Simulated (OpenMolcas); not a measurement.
# A workflow on doublet [NO]2+, part 2 of 2

OpenMolcas 26.06. Earlier steps stand in the parts before.

## Step 5: A single-point energy at SC-NEVPT2(5,5)/STO-3G (run 4)

step4.input

```
&GATEWAY
BasLib=$CurrDir
Coord
2
angstrom
N        0.000000       0.000000       0.000000
O        0.000000       0.000000       1.063220
Basis=STO-3G
Group=NoSym
&SEWARD
&RASSCF
FileOrb=$CurrDir/step2.RasOrb
Spin=2
Nactel=5 0 0
Inactive=4
Ras2=5
OrbListing=Nothing
&CASPT2
SC-NEVPT2
Frozen=2
```

The basis set STO-3G is read from a file made from the Basis Set Exchange's data (not shown).

The run is started by

```sh
$ export MOLCAS_MEM=1860
$ pymolcas step4.input > step4.log
```

What it wrote, cut to the lines that bear on the results:

```text
--- Start Module: gateway ---
[...]
--- Stop Module: gateway /rc=_RC_ALL_IS_WELL_ ---
[...]
      Basis functions           10
[...]
--- Start Module: rasscf ---
[...]
      Number of active orbitals                  5
[...]
      Spin quantum number                      0.5
[...]
      Active orbitals                            5
[...]
      Number of CSFs                            75
[...]
      Number of root(s) required                 1
[...]
      Convergence after  4 iterations
[...]
      printout of CI-coefficients larger than  0.05 for root  1
      energy=    -126.219566
      conf/sym  11111     Coeff  Weight
             1  22u00  -0.93339 0.87121
             6  2udu0  -0.12776 0.01632
             9  u2d0u   0.12776 0.01632
            16  2uud0  -0.06884 0.00474
            19  u2u0d   0.06884 0.00474
            30  20u20  -0.16254 0.02642
[...]
      Natural orbitals and occupation numbers for root  1
      sym 1:   1.887808   1.887808   1.000000   0.112192   0.112192
      ************************************************************************************************************************
      *                                                    Final results                                                     *
[...]
::    RASSCF root number  1 Total energy:   -126.21956571
[...]
      Total electronic charge=   13.000000
      Total            charge=    2.000000
[...]
      Dipole Moment (debye):
      Origin of the operator (angstrom)=    0.0000    0.0000    0.5669
                   X=  8.4328E-07               Y= -6.1944E-07               Z= -2.2662E+00           Total=  2.2662E+00
      Center of Charge (angstrom)
[...]
--- Stop Module: rasscf /rc=_RC_ALL_IS_WELL_ ---
--- Start Module: caspt2 ---
[...]
 ###    WARNING: User changed nr of frozen orbitals.                         ###
 ###############################################################################
[...]
      E2 (Variational):          -0.0486998840
[...]
      E2 (Variational):          -0.0477880756
      Total energy:            -126.2673537828
[...]
      Reference weight:           0.98233
[...]
::    SC-NEVPT2 Root  1     Total energy:   -126.26735378
[...]
--- Stop Module: caspt2 /rc=_RC_ALL_IS_WELL_ ---
[...]
```

Wall time 1.5 s (1 thread of Arm Neoverse V2, shared host); peak memory 0.37 GiB.

## Step 6: A single-point energy at MRCI(5,5)/STO-3G (run 5)

step5.input

```
&GATEWAY
  BasLib = $CurrDir
  Coord
  2
  angstrom
  N        0.000000       0.000000       0.000000
  O        0.000000       0.000000       1.063220
  Basis = STO-3G
  Group = NoSym

&SEWARD

&RASSCF
  FileOrb = $CurrDir/step2.RasOrb
  Spin = 2
  Nactel = 5 0 0
  Inactive = 4
  Ras2 = 5
  OrbListing = Nothing

&MOTRA
  LumOrb
  Frozen = 2

&GUGA
  Electrons = 9
  Spin = 2
  Inactive = 2
  Active = 5
  CIAll = 1

&MRCI
  SDCI
```

The basis set STO-3G is read from a file made from the Basis Set Exchange's data (not shown).

The run is started by

```sh
$ export MOLCAS_MEM=1860
$ pymolcas step5.input > step5.log
```

What it wrote, cut to the lines that bear on the results:

```text
--- Start Module: gateway ---
[...]
--- Stop Module: gateway /rc=_RC_ALL_IS_WELL_ ---
[...]
      Basis functions           10
[...]
      Number of active orbitals                  5
[...]
      Spin quantum number                      0.5
[...]
      Active orbitals                            5
[...]
      Number of CSFs                            75
[...]
      Number of root(s) required                 1
[...]
      Convergence after  4 iterations
[...]
      printout of CI-coefficients larger than  0.05 for root  1
      energy=    -126.219566
      conf/sym  11111     Coeff  Weight
             1  22u00  -0.93339 0.87121
             6  2udu0  -0.12776 0.01632
             9  u2d0u   0.12776 0.01632
            16  2uud0  -0.06884 0.00474
            19  u2u0d   0.06884 0.00474
            30  20u20  -0.16254 0.02642
[...]
      Natural orbitals and occupation numbers for root  1
      sym 1:   1.887808   1.887808   1.000000   0.112192   0.112192
      ************************************************************************************************************************
      *                                                    Final results                                                     *
[...]
::    RASSCF root number  1 Total energy:   -126.21956571
[...]
      Dipole Moment (debye):
      Origin of the operator (angstrom)=    0.0000    0.0000    0.5669
                   X=  8.4328E-07               Y= -6.1944E-07               Z= -2.2662E+00           Total=  2.2662E+00
      Center of Charge (angstrom)
[...]
      *** WARNING: Default frozen orbitals is overwritten by user input.
      *** Default values:   2
[...]
--- Start Module: guga ---
[...]
--- Stop Module: guga /rc=_RC_ALL_IS_WELL_ ---
--- Start Module: mrci ---
[...]
       (But an ACPF correction will be computed)
       USE THE DEFAULT ACPF G-VALUE GFAC=  0.22222222222222221
[...]
                      CI ENERGY:  -126.29152418
[...]
                ACPF CORRECTION:    -0.00559971
[...]
      Total electronic charge=   13.000000
      Total            charge=    2.000000
[...]
     ACPF CORRECTION:     -0.00559971
[...]
  CI State   1     Total energy:   -126.29152418     QDav:     -0.00736335     QACPF:     -0.00559971
[...]
--- Stop Module: mrci /rc=_RC_ALL_IS_WELL_ ---
[...]
```

Run time: 2 s. Hardware: 1 thread of Arm Neoverse V2, shared host; peak memory 0.37 GiB.

## Step 7: Outcome

What follows sums up all 2 parts.

| quantity | value |
| --- | --- |
| run 1, UHF/STO-3G: total energy | -126.11858 Eh |
| run 1, UHF/STO-3G: HOMO energy (highest over α and β) | -46.45 eV |
| run 1, UHF/STO-3G: LUMO energy (lowest over α and β) | -27.40 eV |
| run 1, UHF/STO-3G: ⟨S²⟩ | 1.365 |
| run 2, CASSCF(5,5)/STO-3G: total energy | -126.21957 Eh |
| run 4, SC-NEVPT2(5,5)/STO-3G: total energy | -126.26735 Eh |
| run 5, MRCI(5,5)/STO-3G: total energy | -126.29152 Eh |
| run 3, CASPT2(5,5)/STO-3G | no result (crashed) |

**Reading.** ⟨S²⟩ (run 1, UHF/STO-3G) is 1.36 where a pure doublet has 0.75: the reference is spin-contaminated. 1 of the 5 runs did not end normally.
